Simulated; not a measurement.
We consider rock-salt SrSe, described by PBE (PAW).

Total energies, extrapolated to zero smearing (they compare only within this program, potentials and cutoff):

```tsv
system	energy (eV/atom)
rock-salt SrSe, relaxed	-4508.7223
fcc Sr	-3544.2209
trigonal Se	-5469.0796
```

Problem. Work out the enthalpy of formation per atom.

Solution. ΔH_f ≈ ΔE = -4508.7223 − [1 × (-3544.2209) + 1 × (-5469.0796)]/2 = -2.072 eV/atom (0 K, no vibrations). The reference value is -1.999 eV/atom (measured, 298 K, copied from a table, unchecked, no zero-point or thermal correction; as tabulated in the CRC Handbook), a difference of -0.073 eV/atom.

The PAW data were made under PBE.

Note: an element that serves as reference has a cell well above its measured volume.

The program is an electronic-structure code.
